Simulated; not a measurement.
# [AlH4]− (SMILES [H][Al-]([H])([H])[H]) at 6 levels

Wanted: a comparison of 6 runs (BLYP/3-21G, CAM-B3LYP/3-21G, PBE/6-31G, SVWN5/6-31G, CCSD(T)/3-21G, UCCSD(T)/6-31G) of [AlH4]−. 

Program for the calculation: unnamed code.

**1. Starting point**

[AlH4]− has 5 atoms, charge -1, and is taken as a singlet. As SMILES, `[H][Al-]([H])([H])[H]`. The H2–Al1 distance was set to 3.255 Å, away from the relaxed value. At this shape the atoms don't form one bonded unit as the SMILES string has it.

Bond lengths: Al1–H3 1.628 Å, Al1–H4 1.628 Å, Al1–H5 1.628 Å. Angles: H3–Al1–H4 109.3°, H3–Al1–H5 109.5°, H4–Al1–H5 109.6°.

**2. A single-point energy at BLYP/3-21G (run 1)**

Contents of in.yaml:

```yaml
crystal:
  periodic: [false, false, false]
  atoms:
    - {symbol: Al, position_ang: [-0.015760, 0.017160, -1.627100]}
    - {symbol: H, position_ang: [0.012860, -0.019320, 1.627070]}
    - {symbol: H, position_ang: [1.515730, 0.031240, -2.179970]}
    - {symbol: H, position_ang: [-0.788220, 1.352360, -2.147230]}
    - {symbol: H, position_ang: [-0.781850, -1.308480, -2.181140]}
basis:
  gaussian: {orbitals: 3-21G.json}
total_charge: -1
hamiltonian: {xc: {name: BLYP}}
accuracy: high
```

The basis set 3-21G is read from a file made from the Basis Set Exchange's data (not shown).

Run with:

```bash
dft run in.yaml --threads 1 --pin off --max-ram 2610MiB --events-out events.jsonl --progress --plain --runs-dir runs
```

Standard output:

```text
Warning: RAYON_NUM_THREADS=1 ignored (pool sized by the plan → 1); use --threads N
Functional definition: BLYP
  name "BLYP"
  parameter beta = 0.0042
  parameter a = 0.04918
  parameter b = 0.132
  parameter c = 0.2533
  parameter d = 0.349
  exchange = b88_x(beta = beta)
  correlation = lyp_c(a = a, b = b, c = c, d = d)
411 factors; integrals over basis functions are off by at most 3.4e-9 eV
mean field evaluation 1: about -6619.8220 eV, gradient 1.8e1 eV
mean field evaluation 2: about -6608.1071 eV, gradient 2.9e1 eV
mean field evaluation 4: about -6622.2853 eV, gradient 2.7e0 eV
mean field evaluation 8: about -6622.3291 eV, gradient 1.5e-1 eV
mean field evaluation 16: about -6622.3236 eV, gradient 2.5e-5 eV
mean field -6622.32360734 eV, -243.3659037977 hartree, gradient 1.9e-8 eV, S^2 0.000000; 0 other end points of the search recorded, 0 dependent functions left out
reference -6622.32366110 eV, -243.3659057731 hartree; 9, 9 occupied and 12, 12 virtual orbitals, 411 factors
Total energy: -6622.32366110 eV, -243.3659057731 hartree
```

Run time: 0.93 s. Hardware: 1 thread of Arm Neoverse V1, shared host.

**3. The energy at CAM-B3LYP/3-21G (run 2)**

Contents of in.yaml:

```yaml
crystal:
  periodic: [false, false, false]
  atoms:
    - symbol: Al
      position_ang: [-0.015760, 0.017160, -1.627100]
    - symbol: H
      position_ang: [0.012860, -0.019320, 1.627070]
    - symbol: H
      position_ang: [1.515730, 0.031240, -2.179970]
    - symbol: H
      position_ang: [-0.788220, 1.352360, -2.147230]
    - symbol: H
      position_ang: [-0.781850, -1.308480, -2.181140]
basis:
  gaussian:
    orbitals: 3-21G.json
total_charge: -1
hamiltonian:
  xc: {name: CAM-B3LYP}
accuracy: high
```

The basis set 3-21G is read from a file made from the Basis Set Exchange's data (not shown).

Run with:

```bash
dft run in.yaml --threads 1 --pin off --max-ram 2610MiB --events-out events.jsonl --progress --plain --runs-dir runs
```

Standard output:

```text
Warning: RAYON_NUM_THREADS=1 ignored (pool sized by the plan → 1); use --threads N
Functional definition: CAM-B3LYP
  name "CAM-B3LYP"
  parameter alpha = 0.19
  parameter beta = 0.46
  parameter omega = 0.33/bohr
  parameter ac = 0.81
  exchange = (1 - alpha - beta)*b88_x + beta*b88_x_sr(omega) + alpha*exact_x + beta*exact_x_lr(omega)
  correlation = (1 - ac)*vwn5_c + ac*lyp_c
411 factors; integrals over basis functions are off by at most 3.4e-9 eV
197 factors; integrals over basis functions are off by at most 2.2e-9 eV
mean field evaluation 1: about -6620.8260 eV, gradient 1.3e1 eV
mean field evaluation 2: about -6620.6104 eV, gradient 1.5e1 eV
mean field evaluation 4: about -6622.3770 eV, gradient 1.5e-1 eV
mean field evaluation 8: about -6622.3730 eV, gradient 5.5e-4 eV
mean field -6622.37300717 eV, -243.3677192078 hartree, gradient 1.0e-7 eV, S^2 0.000000; 0 other end points of the search recorded, 0 dependent functions left out
reference -6622.37302650 eV, -243.3677199182 hartree; 9, 9 occupied and 12, 12 virtual orbitals, 411 factors
Total energy: -6622.37302650 eV, -243.3677199182 hartree
```

It took 0.99 s on 1 thread of Arm Neoverse V1, shared host.

**4. The energy at PBE/6-31G (run 3)**

Contents of molecule.yaml:

```yaml
crystal:
  periodic: [false, false, false]
  atoms:
    - {symbol: Al, position_ang: [-0.015760, 0.017160, -1.627100]}
    - {symbol: H, position_ang: [0.012860, -0.019320, 1.627070]}
    - {symbol: H, position_ang: [1.515730, 0.031240, -2.179970]}
    - {symbol: H, position_ang: [-0.788220, 1.352360, -2.147230]}
    - {symbol: H, position_ang: [-0.781850, -1.308480, -2.181140]}
basis:
  gaussian:
    orbitals: 6-31G
total_charge: -1
hamiltonian:
  xc: {name: PBE}
accuracy: high
```

Run with:

```bash
dft run molecule.yaml --threads 1 --pin off --max-ram 2610MiB --events-out events.jsonl --progress --plain --runs-dir runs
```

Standard output:

```text
Warning: RAYON_NUM_THREADS=1 ignored (pool sized by the plan → 1); use --threads N
Functional definition: PBE
  name "PBE"
  parameter kappa = 0.804
  parameter beta = 0.06672455060314922
  exchange = pbe_x(kappa = kappa, mu = beta*pi^2/3)
  correlation = pbe_c(beta = beta)
473 factors; integrals over basis functions are off by at most 3.8e-9 eV
mean field evaluation 1: about -6652.5346 eV, gradient 1.7e1 eV
mean field evaluation 2: about -6641.1904 eV, gradient 2.7e1 eV
mean field evaluation 4: about -6654.8118 eV, gradient 2.3e0 eV
mean field evaluation 8: about -6654.8404 eV, gradient 1.4e-1 eV
mean field evaluation 16: about -6654.8345 eV, gradient 9.7e-6 eV
mean field -6654.83452100 eV, -244.5606578377 hartree, gradient 1.1e-8 eV, S^2 0.000000; 0 other end points of the search recorded, 0 dependent functions left out
reference -6654.83452508 eV, -244.5606579880 hartree; 9, 9 occupied and 12, 12 virtual orbitals, 473 factors
Total energy: -6654.83452508 eV, -244.5606579880 hartree
```

Wall time 1.1 s (1 thread of Arm Neoverse V1, shared host).

Runs 4 to 5 aren't shown in full; the table further down has their settings and results.

**5. A single-point energy at UCCSD(T)/6-31G (run 6)**

Contents of input.yaml:

```yaml
crystal:
  periodic: [false, false, false]
  atoms:
    - {symbol: Al, position_ang: [-0.015760, 0.017160, -1.627100]}
    - {symbol: H, position_ang: [0.012860, -0.019320, 1.627070]}
    - {symbol: H, position_ang: [1.515730, 0.031240, -2.179970]}
    - {symbol: H, position_ang: [-0.788220, 1.352360, -2.147230]}
    - {symbol: H, position_ang: [-0.781850, -1.308480, -2.181140]}
basis:
  gaussian: {orbitals: 6-31G}
magnetization: {spin_polarized: true, initial_magnetization: 0}
accuracy: high
total_charge: -1
scf: {omitted_lower_state_checks: [cluster_reference, increment]}
correlation: {method: ccsd_t, frozen_orbitals: {Al: 5, H: 0}}
```

Run with:

```bash
dft run input.yaml --threads 1 --pin off --max-ram 2610MiB --events-out events.jsonl --progress --plain --runs-dir runs
```

Standard output:

```text
Warning: RAYON_NUM_THREADS=1 ignored (pool sized by the plan → 1); use --threads N
[... 13 lines left out ...]
5 core orbitals not correlated: weight in the atoms' cores, before any rotation towards them, 1.000 or more for the frozen orbitals, at most 0.000 for the correlated occupied ones
[... 33 lines left out ...]
Total energy: -6644.39539305 eV, -244.1770269616 hartree
Checks for a lower state left out: cluster_reference, increment
```

Wall time 0.42 s (1 thread of Arm Neoverse V1, shared host).

**6. All runs side by side**

| run | level | frozen core orbitals | energy (Eh) | wall time |
| --- | --- | --- | --- | --- |
| 1 | BLYP/3-21G | – | -243.365906 | 0.93 s |
| 2 | CAM-B3LYP/3-21G | – | -243.367720 | 0.99 s |
| 3 | PBE/6-31G | – | -244.560658 | 1.1 s |
| 4 | SVWN5/6-31G | – | -243.601348 | 0.75 s |
| 5 | CCSD(T)/3-21G | 5 | -242.866075 | 0.18 s |
| 6 | UCCSD(T)/6-31G | 5 | -244.177027 | 0.42 s |

**7. Outcome**

| quantity | value |
| --- | --- |
| run 6: total energy | -244.17703 Eh |
| run 6: correlation energy (5 core orbitals frozen) | -83.0 mEh |
| run 6: (T) correction | -1.70 mEh |
| run 6: ⟨S²⟩ of the reference determinant | 0.614 |
| run 6: T1 diagnostic | 0.101 |

In words: Totals of different functionals can't be ranked against each other. In runs 5, 6 the T1 diagnostic is large, so a single reference may not serve. Spin contamination of the reference: run 6 ⟨S²⟩ = 0.61. All runs together took 4.3 s, the longest 1.1 s.
